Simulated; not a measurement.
The input, for the program:

```yaml
crystal:
  periodic: [false, false, false]
  atoms:
    - {symbol: Si, position_ang: [0.000000, -0.097201, 0.524041]}
    - {symbol: C, position_ang: [0.000000, 0.062252, -1.308944]}
    - {symbol: H, position_ang: [0.000000, 1.966638, 0.995484]}
basis:
  gaussian: {orbitals: 6-31G}
magnetization: {spin_polarized: false, initial_magnetization: 3}
correlation: {method: fic_mrcisd_q_relaxed, electrons: valence, active_space: {window: {electrons: 7, orbitals: 8}}}
```

```sh
$ dft run in.yaml --threads 1 --pin off --events-out ev --progress --plain --max-ram 2393MiB
```

Q: Roughly how long does this take on 1 thread of AMD EPYC 9R14, shared host, and how much host memory?

A: 4.3 s wall and 0.21 GiB.

```
299 factors; integrals over basis functions are off by at most 2.0e-4 eV
mean field evaluation 1: about -8898.7633 eV, gradient 7.4e0 eV
mean field evaluation 2: about -8898.7657 eV, gradient 7.4e0 eV
mean field evaluation 4: about -8899.9047 eV, gradient 2.5e0 eV
mean field evaluation 8: about -8900.5080 eV, gradient 4.8e-1 eV
mean field evaluation 16: about -8900.5107 eV, gradient 2.3e-6 eV
mean field evaluation 32: about -8900.3384 eV, gradient 3.2e0 eV
mean field evaluation 64: about -8898.9243 eV, gradient 3.3e-2 eV
mean field evaluation 96: about -8898.9191 eV, gradient 3.5e-2 eV
mean field -8900.51074604 eV, -327.0877369342 hartree, gradient 2.3e-6 eV, S^2 3.750000; 9 other end points of the search recorded, 0 dependent functions left out
reference -8900.51074604 eV, -327.0877369342 hartree; 12, 9 occupied and 12, 15 virtual orbitals, 299 factors
state -8902.31085605 eV, -327.1538897568 hartree
contracted CI cycle   1: correlation 0.00000000 eV, 0.0000000000 hartree, residual 7.72e0 eV
contracted CI cycle   2: correlation -1.33393688 eV, -0.0490212762 hartree, residual 2.42e0 eV
contracted CI cycle   3: correlation -1.48040116 eV, -0.0544037391 hartree, residual 1.07e0 eV
contracted CI cycle   4: correlation -1.51016622 eV, -0.0554975848 hartree, residual 6.41e-1 eV
contracted CI cycle   5: correlation -1.52016219 eV, -0.0558649301 hartree, residual 3.87e-1 eV
contracted CI cycle   6: correlation -1.52429528 eV, -0.0560168184 hartree, residual 2.10e-1 eV
contracted CI cycle   7: correlation -1.52553865 eV, -0.0560625112 hartree, residual 1.33e-1 eV
contracted CI cycle   8: correlation -1.52605142 eV, -0.0560813552 hartree, residual 8.84e-2 eV
contracted CI cycle   9: correlation -1.52629146 eV, -0.0560901768 hartree, residual 5.34e-2 eV
contracted CI cycle  10: correlation -1.52636648 eV, -0.0560929336 hartree, residual 3.20e-2 eV
contracted CI cycle  11: correlation -1.52639327 eV, -0.0560939179 hartree, residual 1.70e-2 eV
contracted CI cycle  12: correlation -1.52640102 eV, -0.0560942030 hartree, residual 8.35e-3 eV
contracted CI cycle  13: correlation -1.52640290 eV, -0.0560942718 hartree, residual 4.29e-3 eV
contracted CI cycle  14: correlation -1.52640333 eV, -0.0560942878 hartree, residual 2.33e-3 eV
contracted CI cycle  15: correlation -1.52640347 eV, -0.0560942927 hartree, residual 1.33e-3 eV
state -8902.31085605 eV, -327.1538897568 hartree; corrected -8903.91871822 eV, -327.2129776019 hartree
Total energy: -8903.91871822 eV, -327.2129776019 hartree
```
